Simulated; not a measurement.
Two isomers of C4H7FO: A = `FC1CCCO1`, B = `FC1CCOC1`.

Isolated molecules relaxed with PBE0-D4/def2-TZVP; ΔE leaves out vibrations. CCSD(T)/CBS is the MP2 limit (def2-TZVPP, def2-QZVPP) plus CCSD(T) − MP2 in def2-TZVPP, frozen cores. Functionals use def2-TZVPP. B3LYP here is the variant with VWN-RPA as its local correlation; programs differ in this.

(1) Which is lower in electronic energy at CCSD(T)/CBS, and by how much? (Best estimate.)

(2) Give E(B) − E(A) in kJ/mol with HF/def2-TZVPP, CCSD(T)/def2-TZVPP, B3LYP-D4, r2SCAN-D4, PBE0-D4, B3LYP, MP2/def2-TZVPP. (Estimate.)

Largest T1 diagnostic: 0.011.

Answers

(1) The program gave: A, by 39.9 kJ/mol.

(2) Computed: HF/def2-TZVPP 38.7, CCSD(T)/def2-TZVPP 40.6, B3LYP-D4 38.2, r2SCAN-D4 41.5, PBE0-D4 40.2, B3LYP 38.1, MP2/def2-TZVPP 42.2. None reverses the order clearly.

Wall times of runs on species here: CCSD(T)/def2-TZVPP single point (2 runs), 6.5 to 7.5 min each. They ran on 4 threads of AMD EPYC 7R43 or Arm Neoverse V1. Shared hosts; development build.
